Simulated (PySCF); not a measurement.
Lewis adducts of In(H)3. Gas-phase values, no solvent. One relaxed conformer stands for each flexible species; it need not be the lowest. Strings in code marks are SMILES. In the def2 sets, heavy atoms carry core potentials. All members: neutral, multiplicity 1. Level: PBE0-D4/def2-TZVP // PBE0-D4/def2-SVP (PySCF). Delta-SCF ions had no search for a lower state.  The removal energy is E(N − 1 electrons) − E(N electrons) at the parent's geometry; ε(HOMO) is measured against the vacuum level.

| species | −ε(HOMO) (eV) | vertical ionisation energy (Delta-SCF) (eV) |
|---|---|---|
| `CSC` | 6.25 | 8.58 |
| [In(H)3(N(CH3)3)] | 7.30 | 9.42 |
| [In(H)3(O(CH3)2)] | 7.39 | 9.51 |
| `COC` | 7.43 | 9.90 |
| [In(H)3(H2S)] | 7.62 | withheld |
| `N` | 7.69 | 10.87 |
| `[InH3]` | 8.16 | 10.52 |
| `CC#N` | 9.43 | 12.15 |

### Question
Fit vertical ionisation energy (Delta-SCF) = a + b·x to the 7 complete rows by least squares, with x = −ε(HOMO) in eV. Give a, b and the rms residual, and predict the withheld value.

### Answer
Means of the 7 rows: x̄ = 7.6643, ȳ = 10.136 eV. Σ(x − x̄)² = 5.6272 and Σ(x − x̄)(y − ȳ) = 6.4538, so b = 1.147 and a = ȳ − b·x̄ = 1.345 eV. The rms residual is 0.321 eV. At x = 7.62 the line gives 10.09 eV. The run for [In(H)3(H2S)] gave 9.77 eV, so the line is off by 0.32 eV, within twice the rms residual.

Codes: PySCF.
